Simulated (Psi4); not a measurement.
# CH4NSi (SMILES C=N[SiH2]): UTPSS/cc-pVDZ-DK (sfX2C, sweep point 1)

Aim: the energy change on altering one bond length of CH4NSi at UTPSS/cc-pVDZ-DK (sfX2C, sweep point 1), from 2 runs. 

Program for the calculation: Psi4 1.11.

## Step 1: Starting point

CH4NSi has 7 atoms, charge 0, and is taken as a doublet. SMILES: `C=N[SiH2]`. Geometry: relaxed at GFN2-xTB.

Bond lengths: C1–N2 1.298 Å, N2–Si3 1.642 Å, C1–H4 1.080 Å, C1–H5 1.083 Å, Si3–H6 1.458 Å, Si3–H7 1.446 Å. Angles: C1–N2–Si3 141.5°, N2–C1–H4 117.7°, N2–C1–H5 124.7°, N2–Si3–H6 133.0°, N2–Si3–H7 110.5°, H4–C1–H5 117.6°, H6–Si3–H7 116.5°.

## Step 2: A single-point energy at UTPSS/cc-pVDZ-DK (sfX2C, sweep point 1)

The input, job.dat:

```
memory 1600 MB

molecule molecule1 {
  0 2
  C     -2.35027128    -0.39850545    -1.26471811
  N     -0.03106710    -0.81672073    -0.58235690
  Si     2.22738239     0.35991724     1.19077312
  H     -3.20801797    -1.71728862    -2.56432056
  H     -3.48652580     1.18020955    -0.62653870
  H      2.37738885     2.58438945     2.80943693
  H      4.47109201    -1.19198255     1.03770531
  units au
  symmetry c1
}

set globals {
  basis cc-pVDZ-DK
  reference uks
  puream true
  scf_type pk
  dft_radial_points 99
  dft_spherical_points 590
  maxiter 150
  relativistic x2c
}

energy_value, wavefunction = energy('tpss', return_wfn=True)
print_variables()
```

The run is started by

```bash
$ psi4 -i job.dat -o job.out -n 1
```

job.out, shortened:

```text
[...]
  Running in c1 symmetry.
[...]
  Nuclear repulsion =   94.134155503413567
[...]
  Multiplicity = 2
[...]
  Nalpha       = 16
  Nbeta        = 15
[...]
    Number of basis functions: 66
[...]
    WARNING: The X2C and Dirac Hamiltonians have substatially different eigenvalues!
             This is probably caused by the recontraction of the basis set.
[...]
   @UKS iter   1:  -384.94789981521149   -2.08785e-02   1.30079e-02 ADIIS/DIIS
[...]
   @UKS iter  11:  -385.36991596518737   -9.90167e-09   4.13722e-07 DIIS
[...]
   @S^2 Observed:                7.665585188E-01
[...]
    Orbital Energies [Eh]
    ---------------------
    Alpha Occupied:
       1A    -65.853324     2A    -14.110221     3A    -10.049028
       4A     -5.153645     5A     -3.507741     6A     -3.502833
       7A     -3.501206     8A     -0.824669     9A     -0.595329
      10A     -0.485515    11A     -0.418585    12A     -0.393695
      13A     -0.331410    14A     -0.318197    15A     -0.208421
      16A     -0.161897
    Alpha Virtual:
      17A     -0.045015    18A     -0.009229    19A      0.036685
      20A      0.075807    21A      0.113109    22A      0.154663
      23A      0.208608    24A      0.237838    25A      0.269288
[...]
  @UKS Final Energy:  -385.36991596518737
   => Energetics <=
    Nuclear Repulsion Energy =             94.1341555034135666
    One-Electron Energy =                -716.5872610521183788
    Two-Electron Energy =                 271.9486198041091711
    DFT Exchange-Correlation Energy =     -34.8654302205917404
    Empirical Dispersion Energy =           0.0000000000000000
    VV10 Nonlocal Energy =                  0.0000000000000000
    Total Energy =                       -385.3699159651873742
[...]
 Multipole Moments:
 ------------------------------------------------------------------------------------
     Multipole            Electronic (a.u.)      Nuclear  (a.u.)        Total (a.u.)
 ------------------------------------------------------------------------------------
 L = 1.  Multiply by 2.5417464519 to convert [e a0] to [Debye]
 Dipole X            :          0.8183924           -1.0609931           -0.2426007
 Dipole Y            :         -0.2837593            0.6114941            0.3277347
 Dipole Z            :          0.1526755           -0.0257262            0.1269493
 Magnitude           :                                                    0.4270612
[...]
```

Wall time 70 s (1 thread of AMD EPYC 7R43 (Zen 3), shared host); peak memory 1.2 GiB.

## Step 3: The distorted shape, same level

The input, ch4nsi.dat:

```
memory 1600 MB

molecule {
  0 2
  C     -2.42527073    -1.51067541    -2.07400088
  N     -0.10606655    -1.92889070    -1.39163967
  Si     2.15238294    -0.75225273     0.38149035
  H     -3.28301742    -2.82945858    -3.37360333
  H     -3.56152525     0.06803959    -1.43582147
  H      2.37738885     2.58438945     2.80943693
  H      4.39609256    -2.30415251     0.22842254
  units au
  symmetry c1
}

set basis cc-pVDZ-DK
set reference uks
set puream true
set scf_type pk
set dft_radial_points 99
set dft_spherical_points 590
set maxiter 150
set relativistic x2c

energy_value, wavefunction = energy("tpss", return_wfn=True)
```

The run is started by

```bash
$ psi4 ch4nsi.dat ch4nsi.out -n 1
```

ch4nsi.out, shortened:

```text
[...]
  Running in c1 symmetry.
[...]
  Nuclear repulsion =   92.003685446951380
[...]
  Multiplicity = 2
[...]
  Nalpha       = 16
  Nbeta        = 15
[...]
    Number of basis functions: 66
[...]
    WARNING: The X2C and Dirac Hamiltonians have substatially different eigenvalues!
             This is probably caused by the recontraction of the basis set.
[...]
   @UKS iter   1:  -384.83627197221529   -2.36220e-02   1.34534e-02 ADIIS/DIIS
[...]
   @UKS iter  13:  -385.31000500608133   -3.49302e-07   8.01494e-07 DIIS
[...]
   @S^2 Observed:                7.721512646E-01
[...]
    Orbital Energies [Eh]
    ---------------------
    Alpha Occupied:
       1A    -65.881761     2A    -14.132865     3A    -10.059852
       4A     -5.176101     5A     -3.529615     6A     -3.526736
       7A     -3.523887     8A     -0.841530     9A     -0.607272
      10A     -0.487594    11A     -0.429301    12A     -0.382902
      13A     -0.332381    14A     -0.295626    15A     -0.220102
      16A     -0.169263
    Alpha Virtual:
      17A     -0.098462    18A     -0.055694    19A      0.031249
      20A      0.058529    21A      0.093446    22A      0.132407
      23A      0.219529    24A      0.233057    25A      0.283227
[...]
  @UKS Final Energy:  -385.31000500608133
   => Energetics <=
    Nuclear Repulsion Energy =             92.0036854469513798
    One-Electron Energy =                -711.9413036407283926
    Two-Electron Energy =                 269.3636701989666449
    DFT Exchange-Correlation Energy =     -34.7360570112709794
    Empirical Dispersion Energy =           0.0000000000000000
    VV10 Nonlocal Energy =                  0.0000000000000000
    Total Energy =                       -385.3100050060813260
[...]
 Multipole Moments:
 ------------------------------------------------------------------------------------
     Multipole            Electronic (a.u.)      Nuclear  (a.u.)        Total (a.u.)
 ------------------------------------------------------------------------------------
 L = 1.  Multiply by 2.5417464519 to convert [e a0] to [Debye]
 Dipole X            :          0.6572333           -1.0263854           -0.3691521
 Dipole Y            :         -1.2495326            1.1246936           -0.1248390
 Dipole Z            :         -0.5908570            0.3477091           -0.2431479
 Magnitude           :                                                    0.4593244
[...]
```

It took 79 s on 1 thread of AMD EPYC 7R43 (Zen 3), shared host; peak memory 1.2 GiB.

## Step 4: Outcome

Level: UTPSS/cc-pVDZ-DK (sfX2C, sweep point 1).

| quantity | value |
| --- | --- |
| first shape: total energy | -385.36992 Eh |
| first shape: dipole moment | 1.09 D |
| first shape: HOMO energy (highest over α and β) | -4.41 eV |
| first shape: LUMO energy (lowest over α and β) | -2.91 eV |
| first shape: ⟨S²⟩ | 0.767 |
| distorted shape: total energy | -385.31001 Eh |
| distorted shape: dipole moment | 1.17 D |
| distorted shape: HOMO energy (highest over α and β) | -4.61 eV |
| distorted shape: LUMO energy (lowest over α and β) | -3.07 eV |
| distorted shape: ⟨S²⟩ | 0.772 |
| energy change with the Si3–H6 bond stretched from 1.458 to 2.187 Å | 1.630 eV |

**Reading.** With the Si3–H6 bond stretched from 1.458 to 2.187 Å the energy rises by 1.63 eV (38 kcal/mol). The first shape isn't relaxed at this level, so the change isn't measured from a minimum.
